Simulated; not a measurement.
For BiOCl (P4/nmm, No. 129), PBE-D4 (PAW) gives:

| Quantity | Value |
|---|---|
| lattice constant a | 3.906 Å |
| c axis length | 7.355 Å |
| formation enthalpy | -1.411 eV/atom |

### Question
What does r²SCAN+rVV10 (PAW) give for the same quantities?

### Answer

- lattice constant a: 3.887 Å (falls by 0.5 %)
- lattice parameter c: 7.376 Å (grows by 0.3 %)
- formation enthalpy: -1.504 eV/atom (moves by -0.093 eV/atom)

For comparison: formation enthalpy -1.268 eV/atom (measured, 298 K, copied from a table, unchecked, not corrected to a static lattice; as tabulated in the CRC Handbook).

Changes are worked out from the printed values.

Unless a cell is named, each level is at its own relaxed cell (PBE-D4 18.70, r²SCAN+rVV10 18.57 Å³/atom).

Levels without +SOC leave out spin–orbit coupling, which shifts energies and cells of such heavy elements.

The program's density-functional and Hartree–Fock values are scalar-relativistic unless marked +SOC, with PAW data made under PBE.
